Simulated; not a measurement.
Input (B97M-V/def2-TZVPD):

Input:
```yaml
crystal:
  periodic: [false, false, false]
  atoms:
    - {symbol: F, position_ang: [-0.00000000, -0.00000000, -0.69824324]}
    - {symbol: F, position_ang: [0.00000000, 0.00000000, 0.69824324]}
basis:
  gaussian:
    orbitals: def2-TZVPD
hamiltonian:
  xc: {name: B97M-V}
output: {forces: true}
```

End of the output:

```
integrals: 0.01 GiB planned
394 factors; their error is unknown
mean field: 0.16 GiB planned
mean field evaluation 1: about -5429.2130 eV, gradient 1.4e1 eV
mean field evaluation 2: about -5429.3351 eV, gradient 8.1e0 eV
mean field evaluation 4: about -5429.4115 eV, gradient 4.8e-1 eV
mean field evaluation 8: about -5429.4109 eV, gradient 1.3e-3 eV
mean field -5429.41086441 eV, -199.5271690803 hartree, gradient 3.5e-6 eV, S^2 0.000000; 0 other end points of the search recorded, 0 dependent functions left out
the calculation of the forces begins
reference -5429.41092554 eV, -199.5271713266 hartree; 9, 9 occupied and 71, 71 virtual orbitals, 394 factors
Total energy: -5429.41092554 eV, -199.5271713266 hartree
Atom 0 at    -0.000000    -0.000000    -0.698243 Å, force     0.000000    -0.000000     0.134038 eV/Å
Atom 1 at     0.000000     0.000000     0.698243 Å, force    -0.000000     0.000000    -0.134038 eV/Å
Dipole moment:    -0.000000    -0.000000    -0.000000 e Å
```
